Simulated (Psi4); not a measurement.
# C3H5FO (SMILES CC1(F)CO1): a chain of runs, part 2 of 2

Psi4 1.11. Earlier steps stand in the parts before.

### 3 A geometry optimisation at PBE0-D4/def2-TZVP (density fitting) (run 2)

input.dat

```
memory 5500 MB

molecule {
  C     -0.839774    -0.965583     0.005137
  C      0.296844    -0.050210    -0.355870
  F      1.277230    -0.725023    -1.044635
  C      0.714753     1.152595     0.379738
  O     -0.001848     1.205015    -0.882337
  H     -1.608544    -0.418699     0.581248
  H     -0.473909    -1.822037     0.603931
  H     -1.302409    -1.359383    -0.921889
  H      0.150220     1.504393     1.263837
  H      1.777591     1.452397     0.327727
  units angstrom
  symmetry c1
}

set basis def2-TZVP
set scf_type df
set geom_maxiter 50
set max_force_g_convergence 0.0002

e_tot = optimize("pbe0-d4")
print_variables()
```

Command:

```bash
psi4 -i input.dat -o output.dat -n 2
```

output.dat:

```text
Psi4 1.11 release

gradient() will perform analytic gradient computation.

   => Loading Basis Set <=

    Name: DEF2-TZVP
    Role: ORBITAL
    Keyword: BASIS

   => PBE0-D4(BJ,EEQ)ATM: Empirical Dispersion <=

        a1 =       0.400856
        a2 =       5.029288
       alp =      16.000000
        s6 =       1.000000
        s8 =       1.200655
        s9 =       1.000000
        ga =       3.000000
        gc =       2.000000
        wf =       6.000000

         ---------------------------------------------------------
                                   SCF
                              RKS Reference
                        2 Threads,   5245 MiB Core
         ---------------------------------------------------------

  ==> Geometry <==

    Molecular point group: c1
    Full point group: C1

    Geometry (in Angstrom), charge = 0, multiplicity = 1:

       Center              X                  Y                   Z               Mass
    ------------   -----------------  -----------------  -----------------  -----------------
         C           -1.166334537016    -1.050981988412     0.422615017902    12.000000000000
         C           -0.029716537016    -0.135608988412     0.061608017902    12.000000000000
         F            0.950669462984    -0.810421988412    -0.627156982098    18.998403162730
[... 6 lines of this table left out ...]
         H            1.451030462984     1.366998011588     0.745205017902     1.007825032230

  Running in c1 symmetry.

  Rotational constants: A =      0.23821  B =      0.18648  C =      0.13644 [cm^-1]
  Rotational constants: A =   7141.31871  B =   5590.54061  C =   4090.30056 [MHz]
  Nuclear repulsion =  184.816175025978339

  Charge       = 0
  Multiplicity = 1
  Electrons    = 40
  Nalpha       = 20
  Nbeta        = 20

  ==> Algorithm <==

  SCF Algorithm Type is DF.
  DIIS enabled.
  MOM disabled.
  Fractional occupation disabled.
  Guess Type is SAD.
  Energy threshold   = 1.00e-08
  Density threshold  = 1.00e-08
  Integral threshold = 1.00e-12

  ==> Primary Basis <==

  Basis Set: DEF2-TZVP
    Blend: DEF2-TZVP
    Number of shells: 75
    Number of basis functions: 185
    Number of Cartesian functions: 210
    Spherical Harmonics?: true
    Max angular momentum: 3

  ==> DFT Potential <==

   => LibXC <=

    Version 7.1.2

   => Composite Functional: PBE0-D4BJEEQATM <=

    PBE0-d4bjeeqatm Hyb-GGA Exchange-Correlation Functional

    Deriv               =              1
    GGA                 =           TRUE
    Meta                =          FALSE

    Exchange Hybrid     =           TRUE
    MP2 Hybrid          =          FALSE

   => Exchange Functionals <=

    0.7500   Perdew, Burke & Ernzerhof

   => Exact (HF) Exchange <=

    0.2500               HF

   => Correlation Functionals <=

    1.0000   Perdew, Burke & Ernzerhof

   => LibXC Density Thresholds  <==

    XC_HYB_GGA_XC_PBEH:  1.00E-15

   => Molecular Quadrature <=

    Radial Scheme          =       TREUTLER
    Pruning Scheme         =           NONE
    Nuclear Scheme         =       TREUTLER

    Blocking Scheme        =         OCTREE
    BS radius alpha        =              1
    Pruning alpha          =              1
    Radial Points          =             75
    Spherical Points       =            302
    Total Points           =         214988
    Total Blocks           =           1648
    Max Points             =            256
    Max Functions          =            181
    Weights Tolerance      =       1.00E-15

   => Loading Basis Set <=

    Name: (DEF2-TZVP AUX)
    Role: JKFIT
    Keyword: DF_BASIS_SCF

  ==> Integral Setup <==

  DFHelper Memory: AOs need 0.127 GiB; user supplied 2.951 GiB.
  SCF_SUBTYPE=INCORE selected. In-core MEM_DF algorithm will be used.
  Using in-core AOs.

  ==> MemDFJK: Density-Fitted J/K Matrices <==

    J tasked:                   Yes
    K tasked:                   Yes
    wK tasked:                   No
    Memory [MiB]:              3021
    Algorithm:                 Core
    Schwarz Cutoff:           1E-12
    Mask sparsity (%):       0.9876
    Fitting Condition:        1E-10

   => Auxiliary Basis Set <=

  Basis Set: (DEF2-TZVP AUX)
    Blend: DEF2-UNIVERSAL-JKFIT
    Number of shells: 155
    Number of basis functions: 469
    Number of Cartesian functions: 553
    Spherical Harmonics?: true
    Max angular momentum: 4

  Cached 100.0% of DFT collocation blocks in 0.891 [GiB].

  Minimum eigenvalue in the overlap matrix is 2.6708985443E-04.
  Reciprocal condition number of the overlap matrix is 3.1964384033E-05.
    Using symmetric orthogonalization.

  ==> Pre-Iterations <==

  SCF Guess: Superposition of Atomic Densities via on-the-fly atomic UHF (no occupation information).

   -------------------------
    Irrep   Nso     Nmo
   -------------------------
     A        185     185
   -------------------------
    Total     185     185
   -------------------------

  ==> Iterations <==

                           Total Energy        Delta E     RMS |[F,P]|

[... 1 line left out ...]
   @DF-RKS iter   1:  -291.90168985155560   -2.18587e-01   4.09928e-03 DIIS/ADIIS
[... 2 lines left out ...]
   @DF-RKS iter   4:  -292.16542755685185   -5.71945e-03   2.53097e-04 DIIS/ADIIS
[... 2 lines left out ...]
   @DF-RKS iter   7:  -292.16621283784764   -3.83253e-06   2.83349e-06 DIIS
[... 2 lines left out ...]
   @DF-RKS iter  10:  -292.16621294196261   -9.67361e-10   3.99830e-08 DIIS
[... 2 lines left out ...]
  Energy and wave function converged.
[... 37 lines left out ...]
    Nuclear Repulsion Energy =            184.8161750259783389
[... 2 lines left out ...]
    DFT Exchange-Correlation Energy =     -27.9684362432000526
[... 2 lines left out ...]
    Total Energy =                       -292.1662129419885332
[... 16 lines left out ...]
 Dipole Z            :         -3.3984993            4.2851311            0.8866318
[... 123 lines left out ...]
	Measures of convergence in internal coordinates in au.
[... 87 lines left out ...]
    Weights Tolerance      =       1.00E-15
[... 59 lines left out ...]
   @DF-RKS iter   1:  -292.16773002177746    4.66882e-02   1.05255e-04 DIIS/ADIIS
[... 2 lines left out ...]
   @DF-RKS iter   4:  -292.16790725815747   -5.13705e-06   6.33445e-06 DIIS
[... 2 lines left out ...]
   @DF-RKS iter   7:  -292.16790776968480   -1.64198e-09   8.67530e-08 DIIS
[... 2 lines left out ...]
  Energy and wave function converged.
[... 16 lines left out ...]
    Nuclear Repulsion Energy =            186.7802098279115910
[... 2 lines left out ...]
    DFT Exchange-Correlation Energy =     -28.0170340883409814
[... 2 lines left out ...]
    Total Energy =                       -292.1679077698013884
[... 16 lines left out ...]
 Dipole Z            :         -3.3522795            4.2313919            0.8791123
[... 92 lines left out ...]
	Measures of convergence in internal coordinates in au.
[... 76 lines left out ...]
    Weights Tolerance      =       1.00E-15
[... 39 lines left out ...]
   @DF-RKS iter   1:  -292.16791814540295    1.66842e-03   1.27562e-05 DIIS
[... 2 lines left out ...]
   @DF-RKS iter   4:  -292.16792049077435   -3.98676e-08   7.33267e-07 DIIS
[... 2 lines left out ...]
   @DF-RKS iter   7:  -292.16792049685642   -7.13385e-11   1.48417e-08 DIIS
[... 8 lines left out ...]
    Final Occupation by Irrep:
[... 10 lines left out ...]
    One-Electron Energy =                -770.4606883960834693
[... 2 lines left out ...]
    Empirical Dispersion Energy =          -0.0046922762456098
[... 16 lines left out ...]
 Dipole X            :          3.5045450           -3.7612080           -0.2566630
[... 44 lines left out ...]
    Weights Tolerance      =       1.00E-15
[... 54 lines left out ...]
	   Step    Total Energy     Delta E     Max Force     RMS Force      Max Disp      RMS Disp
[... 91 lines left out ...]
                           Total Energy        Delta E     RMS |[F,P]|
[... 3 lines left out ...]
   @DF-RKS iter   2:  -292.16792235903466   -7.65278e-08   2.15873e-06 DIIS
[... 2 lines left out ...]
   @DF-RKS iter   5:  -292.16792242841478   -7.69830e-10   1.09123e-07 DIIS
[... 2 lines left out ...]
  Energy and wave function converged.
[... 37 lines left out ...]
    Nuclear Repulsion Energy =            186.8306525367018480
[... 2 lines left out ...]
    DFT Exchange-Correlation Energy =     -28.0177461713853688
[... 2 lines left out ...]
    Total Energy =                       -292.1679224285753094
[... 16 lines left out ...]
 Dipole Z            :         -3.3678883            4.2435347            0.8756465
[... 27 lines left out ...]
   => Molecular Quadrature <=

    Radial Scheme          =       TREUTLER
    Pruning Scheme         =           NONE
    Nuclear Scheme         =       TREUTLER

    Blocking Scheme        =         OCTREE
    BS radius alpha        =              1
    Pruning alpha          =              1
    Radial Points          =             75
    Spherical Points       =            302
    Total Points           =         214828
    Total Blocks           =           1647
    Max Points             =            256
    Max Functions          =            181
    Weights Tolerance      =       1.00E-15

  -Total Gradient:
     Atom            X                  Y                   Z
    ------   -----------------  -----------------  -----------------
       1       -0.000043285451    -0.000014674029    -0.000006382528
       2        0.000193320537     0.000065948863     0.000139235440
       3       -0.000006382706     0.000079240056    -0.000008163709
[... 6 lines of this table left out ...]
      10        0.000023338137    -0.000024065202    -0.000021237886

	total time  =          1 seconds =       0.02 minutes

    			-----------------------------------------

    			 OPTKING 3.0: for geometry optimizations

    			        with contributions from

    			-----------------------------------------

	                            ===> Fragment 1 <==

	 Z (Atomic Numbers)          Masses                          Geom
	       6.000000            12.000000         -2.18655453 -1.97120780  0.79061181
	       6.000000            12.000000         -0.05766005 -0.25386882  0.11939645
	       9.000000            18.998403          1.77587036 -1.50761756 -1.18072279
[... 6 lines of this table left out ...]
	       1.000000             1.007825          2.69929001  2.55086304  1.39396690

	 - Coordinate -           - BOHR/RAD -       - ANG/DEG -
	 R(1,2)           =         2.816376           1.490362
	 R(1,6)           =         2.058727           1.089431
	 R(1,7)           =         2.061076           1.090674
[... 46 lines of this table left out ...]
	 D(5,2,4,10)      =        -1.787491        -102.415698

	        --- Internal Coordinate Step in ANG or DEG, aJ/ANG or AJ/DEG ---
	-------------------------------------------------------------------------------
	           Coordinate      Previous         Force          Change          New
	           ----------      --------        ------          ------        ------
	               R(1,2)       1.49036       -0.00086       -0.00012       1.49024
	               R(1,6)       1.08943       -0.00013       -0.00001       1.08942
	               R(1,7)       1.09067        0.00000        0.00001       1.09069
[... 46 lines of this table left out ...]
	          D(5,2,4,10)    -102.41570        0.00000        0.01647    -102.39923
	-------------------------------------------------------------------------------

	                                 ==> Convergence Check <==

	Measures of convergence in internal coordinates in au.

	Criteria marked as inactive (o), active & met (*), and active & unmet ( ).

	----------------------------------------------------------------------------------------------
	   Step    Total Energy     Delta E     Max Force     RMS Force      Max Disp      RMS Disp
	----------------------------------------------------------------------------------------------
	  Convergence Criteria              o    2.00e-04 *             o             o             o
	----------------------------------------------------------------------------------------------
	     4    -292.16792243   -1.93e-06 o    1.17e-04 *    3.16e-05 o    1.83e-03 o    6.85e-04 o  ~
	----------------------------------------------------------------------------------------------

Next Geometry in Ang
	Fragment 1 (Ang)

	    C  -1.1570537330  -1.0430360130   0.4182734499
	    C  -0.0307237454  -0.1343003077   0.0627564760
	    F   0.9393086128  -0.7979705157  -0.6253969950
[... 6 lines of this table left out ...]
	    H   1.4283578882   1.3501328141   0.7377899111

    Final optimized geometry and variables:
    Molecular point group: c1
    Full point group: C1

    Geometry (in Angstrom), charge = 0, multiplicity = 1:

    C           -1.157074826695    -1.043118244035     0.418373749809
    C           -0.030512385616    -0.134341593920     0.063181882189
    F            0.939750125523    -0.797796855543    -0.624811590805
[... 6 lines of this table left out ...]
    H            1.428402755692     1.349858590628     0.737655515869

  Variable Map:
  ----------------------------------------------------------------------------
  "CURRENT ENERGY"                                  =>    -292.167922428575
  "CURRENT REFERENCE ENERGY"                        =>    -292.167922428575
  "DD SOLVATION ENERGY"                             =>       0.000000000000
  "DFT FUNCTIONAL TOTAL ENERGY"                     =>    -292.163230365936
  "DFT TOTAL ENERGY"                                =>    -292.167922428575
  "DFT VV10 ENERGY"                                 =>       0.000000000000
  "DFT XC ENERGY"                                   =>     -28.017746171385
  "DISPERSION CORRECTION ENERGY"                    =>      -0.004692062640
  "GRID ELECTRONS ALPHA"                            =>      20.000010724282
  "GRID ELECTRONS BETA"                             =>      20.000010724282
  "GRID ELECTRONS TOTAL"                            =>      40.000021448564
  "NUCLEAR REPULSION ENERGY"                        =>     186.830652536702
  "ONE-ELECTRON ENERGY"                             =>    -770.488831465504
  "OPTIMIZATION ITERATIONS"                         =>       4.000000000000
  "PBE0-D4(BJ,EEQ)ATM DISPERSION CORRECTION ENERGY" =>      -0.004692062640
  "PCM POLARIZATION ENERGY"                         =>       0.000000000000
  "PE ENERGY"                                       =>       0.000000000000
  "SCF ITERATION ENERGY"                            =>    -292.167922428575
  "SCF ITERATIONS"                                  =>       7.000000000000
  "SCF TOTAL ENERGY"                                =>    -292.167922428575
  "TWO-ELECTRON ENERGY"                             =>     319.512694734252
  "XC GRID RADIAL POINTS"                           =>      75.000000000000
  "XC GRID SPHERICAL POINTS"                        =>     302.000000000000
  "XC GRID TOTAL POINTS"                            =>  214828.000000000000

  Array Variable Map:
  ----------------------------------------------------------------------------
  "-D GRADIENT"                                     =>      -0.000097746688 ... -0.000000519691 10 by 3
  "CURRENT DIPOLE"                                  =>      -0.256265742605 ... 0.875646494185 1 by 3
  "CURRENT GRADIENT"                                =>      -0.000043285451 ... -0.000021237886 10 by 3
  "DFT TOTAL GRADIENT"                              =>      -0.000043285451 ... -0.000021237886 10 by 3
  "DISPERSION CORRECTION GRADIENT"                  =>      -0.000097746688 ... -0.000000519691 10 by 3
  "PBE0-D4(BJ,EEQ)ATM DISPERSION CORRECTION GRADIENT" =>      -0.000097746688 ... -0.000000519691 10 by 3
  "SCF DIPOLE"                                      =>      -0.256265742605 ... 0.875646494185 1 by 3
  "SCF TOTAL ENERGIES"                              =>    -292.168403436582 ... -292.167922428575 1 by 8
  "SCF TOTAL GRADIENT"                              =>      -0.000043285451 ... -0.000021237886 10 by 3

    Psi4 run time: 0:00:26.42

[set-up sections that repeat, and orbital energies of the middle runs, are left out above]
```

On the terminal:

```text
Optimizer: Optimization complete!
```

Run time: 28 s. Hardware: 2 threads of Intel Xeon 6975P-C (Granite Rapids), shared host; peak memory 1.4 GiB.

The path in brief:

```csv
step,energy from the first frame kept (eV),largest force (eV/Å)
0,0.0000,0.7194
1,-0.0461,0.1313
2,-0.0465,0.0404
3,-0.0465,0.0127
```

After the run. Bond lengths: C1–C2 1.490 Å, C2–F3 1.362 Å, C2–C4 1.452 Å, C2–O5 1.381 Å, C4–O5 1.439 Å, C1–H6 1.089 Å, C1–H7 1.091 Å, C1–H8 1.092 Å, C4–H9 1.087 Å, C4–H10 1.086 Å. Some angles: C1–C2–F3 111.2°, C1–C2–C4 126.5°, C1–C2–O5 118.7°, F3–C2–C4 116.5°, F3–C2–O5 113.5°, C4–C2–O5 61.0°, C2–C4–O5 57.0°, C2–O5–C4 62.0°, C2–C1–H6 110.1°, C2–C1–H7 110.3°.

Runs 3 to 9 aren't shown in full; the table further down has their settings and results.

### 4 The energy at MP2/def2-QZVPP (density fitting, density fitting for correlation) (run 10)

c3h5fo.inp

```
memory 5500 MB

molecule {
  0 1
  C     -1.56944400    -1.80982661     0.00169319
  C      0.55944964    -0.09248887    -0.66952241
  F      2.39298098    -1.34623711    -1.96964264
  C      1.34662451     2.14684226     0.70822400
  O      0.00890061     2.25926018    -1.65681738
  H     -2.99685619    -0.78043421     1.06996293
  H     -0.88332602    -3.39236264     1.12990126
  H     -2.42671070    -2.54912527    -1.72312598
  H      0.28730451     2.79470841     2.34393692
  H      3.31639943     2.71224454     0.60504684
  units au
  symmetry c1
}

set {
  basis def2-QZVPP
  scf_type df
  num_frozen_docc 5
}

energy("mp2")
```

Command:

```bash
psi4 -n 2 c3h5fo.inp c3h5fo.out
```

c3h5fo.out (excerpt; [...] marks lines left out):

```text
[...]
  Running in c1 symmetry.
[...]
  Nuclear repulsion =  186.830641640600646
[...]
  Multiplicity = 1
[...]
  Nalpha       = 20
  Nbeta        = 20
[...]
    Number of basis functions: 435
[...]
   @DF-RHF iter   1:  -290.78433815858557   -4.23810e-01   1.13425e-03 ADIIS/DIIS
[...]
   @DF-RHF iter  11:  -290.90972345149214   -4.76916e-11   4.16324e-09 DIIS
[...]
    Orbital Energies [Eh]
    ---------------------
    Doubly Occupied:
       1A    -26.294408     2A    -20.585357     3A    -11.377629
       4A    -11.295949     5A    -11.239045     6A     -1.621627
       7A     -1.441134     8A     -1.031054     9A     -0.939144
      10A     -0.839991    11A     -0.735006    12A     -0.721777
      13A     -0.692956    14A     -0.638359    15A     -0.606256
      16A     -0.582326    17A     -0.565803    18A     -0.538908
      19A     -0.476998    20A     -0.451228
[...]
  @DF-RHF Final Energy:  -290.90972345149214
   => Energetics <=
    Nuclear Repulsion Energy =            186.8306416406006463
    One-Electron Energy =                -770.1308156236967761
    Two-Electron Energy =                 292.3904505316039604
    Total Energy =                       -290.9097234514921411
[...]
 Multipole Moments:
 ------------------------------------------------------------------------------------
     Multipole            Electronic (a.u.)      Nuclear  (a.u.)        Total (a.u.)
 ------------------------------------------------------------------------------------
 L = 1.  Multiply by 2.5417464519 to convert [e a0] to [Debye]
 Dipole X            :          3.4967911           -3.7597856           -0.2629945
 Dipole Y            :          0.1066340           -0.2450861           -0.1384521
 Dipole Z            :         -3.2220843            4.2435346            1.0214503
 Magnitude           :                                                    1.0638119
[...]
```

Run time: 7.5 s. Hardware: 2 threads of Intel Xeon 6975P-C (Granite Rapids), shared host; peak memory 1.8 GiB.

### 5 The series

```csv
run,level,geom maxiter,max force g convergence,energy (Eh),dipole moment (D),HOMO energy (eV),LUMO energy (eV),wall time
1,PBE-D4/def2-SVP (density fitting),60,0.0005,-291.816163,2.13,-6.59,1.15,24 s
2,PBE0-D4/def2-TZVP (density fitting),50,0.0002,-292.167922,2.34,-8.51,1.44,28 s
3,PBE0-D4/def2-TZVP (density fitting),–,–,-292.167922,2.34,–,–,6.2 min
4,PBE-D4/def2-TZVPP (density fitting),–,–,-292.158410,2.18,-6.82,0.66,16 s
5,r2SCAN-D4/def2-TZVPP (density fitting),–,–,-292.333922,2.28,-7.17,1.29,32 s
6,B3LYP-D4/def2-TZVPP (density fitting),–,–,-292.491903,2.36,-8.26,1.09,16 s
7,PBE0-D4/def2-TZVPP (density fitting),–,–,-292.169587,2.34,-8.51,1.46,15 s
8,wB97M-V/def2-TZVPP (density fitting),–,–,-292.377883,2.37,-11.00,2.81,39 s
9,"CCSD(T)/def2-TZVPP (density fitting, density fitting for correlation)",–,–,-291.944121,–,-12.26,3.93,5.9 min
10,"MP2/def2-QZVPP (density fitting, density fitting for correlation)",–,–,-291.967836,–,-12.28,2.81,7.5 s
```

### 6 Summary of results

This closing draws on all 2 parts.

```
                                                           quantity          value
                               run 10, MP2/def2-QZVPP: total energy  -291.96784 Eh
        run 10, MP2/def2-QZVPP: HOMO energy (Hartree–Fock orbitals)      -12.28 eV
        run 10, MP2/def2-QZVPP: LUMO energy (Hartree–Fock orbitals)        2.81 eV
      run 10, MP2/def2-QZVPP: HOMO–LUMO gap (Hartree–Fock orbitals)       15.09 eV
run 10, MP2/def2-QZVPP: correlation energy (5 core orbitals frozen)    -1058.1 mEh
```

In words: Over runs 3, 4, 5, 6, 7, 8 the dipole moment (its size) runs from 2.18 D (PBE-D4/def2-TZVPP) to 2.37 D (wB97M-V/def2-TZVPP). Over runs 4, 5, 6, 7, 8 the HOMO–LUMO gap runs from 7.48 eV (PBE-D4/def2-TZVPP) to 13.81 eV (wB97M-V/def2-TZVPP). Totals of different functionals can't be ranked against each other. All runs together took 15 min, the longest 6.2 min.
